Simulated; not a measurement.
**Structure relaxation of TiSn3**

These are results of DFT PBE, scalar-relativistic, plane waves, PAW, not measurements. Cutoff 420 eV, Γ-centred k mesh, Gaussian smearing, no spin polarisation in the final step.

TiSn3 was placed on the ReO3 structure type (Pm-3m, No. 221), with Ti in place of Re, Sn in place of O, at a guessed volume.

```
CELL_PARAMETERS angstrom
4.87451 0.00000 0.00000
0.00000 4.87451 0.00000
0.00000 0.00000 4.87451
ATOMIC_POSITIONS crystal
Ti 0.00000 0.00000 0.00000
Sn 0.50000 0.00000 0.00000
Sn 0.00000 0.50000 0.00000
Sn 0.00000 0.00000 0.50000
```

Cell and atoms relax at zero pressure; the relaxation can't lower the symmetry of the start. After a coarse first stage the cell is made exact in the group found at 0.06 Å.

Energies over the elements count from the elements' standard structures at the same level, with no empirical corrections.

Task: Describe the relaxed structure.

Result: It keeps Pm-3m (No. 221). The result has the ReO3 structure. Conventional cell: a = 5.317 Å. Ti is coordinated by 6 Sn at 2.66 Å; Sn has 2 Ti at 2.66 Å.

```
Ti Sn
1.0
     5.31733    0.00000    0.00000
     0.00000    5.31733    0.00000
     0.00000    0.00000    5.31733
Ti Sn
1 3
Direct
  0.00000 0.00000 0.00000
  0.50000 0.00000 0.00000
  0.00000 0.50000 0.00000
  0.00000 0.00000 0.50000
```

Task: What are its volume, energy, density and gap?

Result: The volume per atom is 37.59 Å³, the density is 4.46 g/cm³ and the energy over the elements is 0.25 eV/atom. The gap on the 10×10×10 mesh is 0 eV (a metal).

The final run used a 10×10×10 mesh on its 4-atom cell and 0.10 eV smearing. For metals, differences of a few meV/atom aren't resolved. A structure relaxed within its symmetry needn't be a true minimum.

Cost: 3 runs of about 1.4 core-minutes in all, on Arm Neoverse V1 (shared hosts).